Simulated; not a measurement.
Input file:

```yaml
crystal:
  periodic: [false, false, false]
  atoms:
    - {symbol: B, position_ang: [0.000000, -0.081894, 0.000000]}
    - {symbol: H, position_ang: [0.000000, 0.439190, -1.091073]}
    - {symbol: H, position_ang: [0.000000, 0.439190, 1.091073]}
basis:
  gaussian: {orbitals: aug-cc-pVDZ}
magnetization: {spin_polarized: false, initial_magnetization: 1}
correlation: {method: ccsdt_q, electrons: outside_noble_gas}
```

```sh
$ dft run in.yaml --threads 1 --pin off --events-out ev --progress --plain --max-ram 2816MiB --backend cpu
```

Question: Roughly how long does this take on 1 thread of AMD EPYC 7R13, shared host, and how much host memory?

Answer: 9.5 s wall and 0.27 GiB.

```
659 factors; integrals over basis functions are off by at most 1.1e-7 eV
mean field evaluation 1: about -700.0363 eV, gradient 8.5e0 eV
mean field evaluation 2: about -700.0353 eV, gradient 8.5e0 eV
mean field evaluation 4: about -700.7456 eV, gradient 5.1e-1 eV
mean field evaluation 8: about -700.7514 eV, gradient 1.4e-3 eV
mean field evaluation 16: about -695.3082 eV, gradient 1.2e1 eV
mean field evaluation 32: about -700.7497 eV, gradient 3.0e-1 eV
mean field evaluation 64: about -699.3207 eV, gradient 1.7e-4 eV
mean field -700.75137016 eV, -25.7521378670 hartree, gradient 1.1e-6 eV, S^2 0.750000; 5 other end points of the search recorded, 0 dependent functions left out
mean field evaluation 96: about -700.7879 eV, gradient 2.5e-4 eV
determinant -700.75137016 eV, -25.7521378670 hartree, with singles and doubles -703.22366541 eV, -25.8429930416 hartree
determinant -699.32071157 eV, -25.6995621336 hartree, with singles and doubles -702.02188017 eV, -25.7988282487 hartree
1 core orbitals not correlated: weight in the atoms' cores, before any rotation towards them, 1.000 or more for the frozen orbitals, at most 0.000 for the correlated occupied ones
reference -700.75137016 eV, -25.7521378670 hartree; 3, 2 occupied and 37, 38 virtual orbitals, 659 factors
second order -1.88434117 eV of doubles, -0.02312230 eV of singles
cycle   1  -2.30893995 eV  change   -4.0e-1 eV  update   4.7e-2
cycle   2  -2.49994619 eV  change   -1.9e-1 eV  update   1.9e-2
cycle   3  -2.51117790 eV  change   -1.1e-2 eV  update   5.9e-3
cycle   4  -2.51342646 eV  change   -2.2e-3 eV  update   2.2e-3
cycle   5  -2.51274747 eV  change    6.8e-4 eV  update   8.3e-4
cycle   6  -2.51271953 eV  change    2.8e-5 eV  update   2.7e-4
cycle   7  -2.51289874 eV  change   -1.8e-4 eV  update   1.1e-4
cycle   8  -2.51292168 eV  change   -2.3e-5 eV  update   3.9e-5
cycle   9  -2.51289779 eV  change    2.4e-5 eV  update   1.6e-5
cycle  10  -2.51289550 eV  change    2.3e-6 eV  update   6.5e-6
cycle  11  -2.51289773 eV  change   -2.2e-6 eV  update   2.5e-6
cycle  12  -2.51289810 eV  change   -3.7e-7 eV  update   8.8e-7
cycle  13  -2.51289810 eV  change   -1.2e-9 eV  update   4.2e-7
perturbative correction -0.00057527 eV, -0.0000211408 hartree
Total energy: -703.26484353 eV, -25.8445063098 hartree
```

For the same geometry and basis full CI lies 0.1 meV lower.
